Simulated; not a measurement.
# Smallest direct gap on the k points sampled of rock-salt MgSe at several levels of theory

No measured value is used here.

| level (code) | value (eV) |
|---|---|
| LDA | ___ |
| PBE | ___ |
| PBEsol | 2.47 |
| PBEsol+SOC | 2.33 |
| RPBE | ___ |
| r²SCAN+SOC | 3.35 |
| PBE0 | ___ |
| r²SCANh | 4.00 |
| Hartree–Fock | 10.13 |
| G0W0@HSE06 | 4.37 |
| G0W0@LDA | 3.80 |
| G0W0@PBE | 3.91 |

**Question.** Some entries are withheld; supply them.

**Answer.** 
- LDA, value (eV): 2.35
- PBE, value (eV): 2.57
- RPBE, value (eV): 2.73
- PBE0, value (eV): 4.22

At these levels the smallest gap is indirect and lower: LDA 1.65, PBE 1.82, PBEsol 1.77, PBEsol+SOC 1.63, RPBE 1.95, r²SCAN+SOC 2.35, PBE0 3.36, r²SCANh 3.01, Hartree–Fock 8.64, G0W0@HSE06 3.60, G0W0@LDA 3.11, G0W0@PBE 3.21 eV. Computed values are for a static lattice. Levels without +SOC have no spin–orbit coupling; where heavier elements are present it shifts gaps, mostly down, and can invert bands.  G0W0@HSE06: GW on a hybrid start was not checked against another program. All values are at the same published cell, not relaxed at each level. Cutoffs and k meshes differ between the levels. The program's density-functional and Hartree–Fock values are scalar-relativistic unless marked +SOC, with PAW data made under PBE.
